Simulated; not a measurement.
Results at the PBE0-D4/def2-TZVP geometry: size of the dipole moment (B3LYP/def2-TZVPP) 5.01 D; HOMO–LUMO gap (PBE0/def2-TZVPP) 6.64 eV; HOMO energy (PBE/def2-TZVPP) -6.35 eV.

**Question.** Which molecule gave them?
A. `C#CCC(=O)O`
B. `C=C1CC(=O)O1`
C. `O=S(=O)(F)Cl`
D. `O=C1C=CCO1`

**Answer.** D. The others give `O=S(=O)(F)Cl`: 1.70, 8.10, -8.40; `C=C1CC(=O)O1`: 3.53, 7.40, -6.42; `C#CCC(=O)O`: 1.86, 8.03, -6.64.

B3LYP here is the variant with VWN-RPA as its local correlation; programs differ in this.

Wall times of runs on species here: PBE0-D4/def2-TZVP vibrational analysis (4 runs), 27 s to 2.5 min each. They ran on 4 threads of Arm Neoverse V1 (where recorded). Some shared hosts; development build.
